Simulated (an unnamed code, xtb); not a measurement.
**C4H4F+: which of two isomers lies lower**

We compare X, `Cc1[cH+]c1F`, a singlet, with Y, `FC1=C[CH+]C1`, a singlet. Both are isolated ions in the gas phase, relaxed with PBE0-D3(BJ)/def2-SVP.

Runs give these differences E(Y) − E(X): GFN2-xTB +4.21 kJ/mol; HF/STO-3G +15.88 kJ/mol (at GFN2-xTB geometries); r2SCAN-D4/def2-SVP +13.87 kJ/mol (at GFN2-xTB geometries).

Task: Estimate E(Y) − E(X) at the level CCSD(T)/def2-SVP + ΔMP2/def2-TZVPP.

Result: Not settled: CCSD(T)/def2-SVP + ΔMP2/def2-TZVPP gives E(Y) − E(X) = −4.22 kJ/mol, but this leans on the basis-set step: CCSD(T) alone gives +4.92 kJ/mol.

How the difference moves with the method:

```csv
level,geometry,E(Y) − E(X) (kJ/mol),departure from the last row (kJ/mol),"job, with rough time for the two"
GFN2-xTB,GFN2-xTB,+4.21,+8.43,optimisation
HF/STO-3G,GFN2-xTB,+15.88,+20.10,"single point, 0.44 s"
r2SCAN-D4/def2-SVP,GFN2-xTB,+13.87,+18.09,"single point, 3.3 s"
PBE0-D3(BJ)/def2-SVP,PBE0-D3(BJ)/def2-SVP,+8.47,+12.70,"optimisation, 83 s"
HF/def2-SVP,PBE0-D3(BJ)/def2-SVP,+22.08,+26.30,part of the CCSD(T) run
MP2/def2-SVP,PBE0-D3(BJ)/def2-SVP,+11.99,+16.21,part of the CCSD(T) run
CCSD(T)/def2-SVP,PBE0-D3(BJ)/def2-SVP,+4.92,+9.14,single point
CCSD(T)/def2-SVP + ΔMP2/def2-TZVPP,PBE0-D3(BJ)/def2-SVP,−4.22,,"single point, 23 s"
```

As drawn, Y has 1 C=C, 2 C–C in place of 3 C∷C (∷ is an aromatic bond). Structure X has a 3-membered ring (with an aromatic ring), Y a 4-membered ring.

GFN2-xTB, HF/STO-3G, r2SCAN-D4/def2-SVP, PBE0-D3(BJ)/def2-SVP, HF/def2-SVP, MP2/def2-SVP, CCSD(T)/def2-SVP put the two in the other order. The largest departure from CCSD(T)/def2-SVP + ΔMP2/def2-TZVPP is that of HF/def2-SVP, 26.30 kJ/mol. The last row adds to CCSD(T) the change of the MP2 difference between the two basis sets, here −9.14 kJ/mol.

With harmonic frequencies from PBE0-D3(BJ)/def2-SVP (ideal gas, rigid rotor, one conformer each, 298.15 K, 1 atm): on the last row, ΔE + ΔZPE = −0.09 kJ/mol. A mode under 50 cm⁻¹ makes harmonic enthalpies and free energies unreliable, so none is given.

The correlated steps freeze 5 core orbitals. Programs: unnamed code, xtb 6.7.1; the last row on 1 thread of Intel(R) Xeon(R) Platinum 8488C (Sapphire Rapids) on a shared host.
